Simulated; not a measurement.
Born–Oppenheimer molecular dynamics of CH5Al (7 atoms, charge 0, multiplicity 1). It starts at the highest image of a converged band. Of that band: Neighbouring images differ by up to 1.6 eV, so the band resolves the path poorly. A vibrational analysis at the climbing image gives one clearly imaginary mode, 1199i cm⁻¹: a first-order saddle point.

Method: RKS r2SCAN-D4/def2-SVP.

```
ensemble                      : NVE (velocity Verlet)
time step                     : 0.5 fs
steps asked                   : 200
starting velocities drawn for : 300 K
seed                          : 10626
```

First frame:

```xyz
7
Properties=species:S:1:pos:R:3
Al 0.078 0.917 1.306
C 0.097 -0.349 -0.577
H 1.216 0.682 0.231
H -1.438 0.522 1.557
H 0.948 -0.452 -1.264
H -0.117 -1.333 -0.120
H -0.783 0.012 -1.134
```

(1) What does the run give?

(2) What happens to the structure?

(3) How do temperature and energy run in time?

## Answers

(1) All steps were run.

```yaml
steps_done: 200
time_covered: 100 fs
mean_temperature_over_the_second_half: 1951 K
spread_of_the_potential_energy_over_the_second_half: 52.8 meV per atom
mean_potential_energy_of_the_second_half_above_the_start: -152.9 meV per atom
```

The conserved energy stayed within 2.5 meV per atom of its start (net change -0.68 meV per atom), so the integration is sound. The system heated up, since it started high on the potential surface and ran downhill. A run of 0.1 ps of so small a system gives no equilibrium averages. The orbitals stay closed-shell, which can raise the energy where a bond breaks towards radicals; this wasn't checked here.

(2) The step under study would form C2–H3 and break Al1–C2, Al1–H3. These pairs go: C2–H3 1.72 → 1.23 Å, Al1–C2 2.27 → 5.27 Å, Al1–H3 1.58 → 5.81 Å. In the last frame they stand as after the step (other bonds may differ from the relaxed reactants and products). These pairs come and go: their bonding changes 17 times, last at 99 of 100 fs, so the outcome isn't settled. It ends as AlH + CH4. Pairs count as bonded within 1.25 times the sum of covalent radii (0.12 Å more for H–H). The details hang on the random start.

(3) 
```csv
time (fs),T (K),potential energy less start (eV),conserved less start (meV/atom)
0.0,300,0.000,0.00
5.0,228,0.047,0.03
10.0,381,-0.052,0.09
15.0,1935,-1.062,-0.75
20.0,2278,-1.288,-1.36
25.0,1010,-0.458,0.15
30.0,2727,-1.580,-1.69
35.0,2426,-1.379,-0.68
40.0,1710,-0.910,0.19
45.0,1965,-1.084,-1.05
50.0,1208,-0.585,0.32
55.0,2465,-1.415,-2.27
60.0,1961,-1.074,-0.03
65.0,2459,-1.401,-0.70
70.0,2794,-1.624,-1.82
75.0,1354,-0.678,0.37
80.0,1474,-0.748,1.53
85.0,1194,-0.575,0.40
90.0,2497,-1.437,-2.43
95.0,2078,-1.150,-0.22
100.0,2426,-1.378,-0.68
```

Time of the run: 6.3 min on 1 thread of Arm Neoverse V1, on a shared host, peak memory 0.1 GiB.
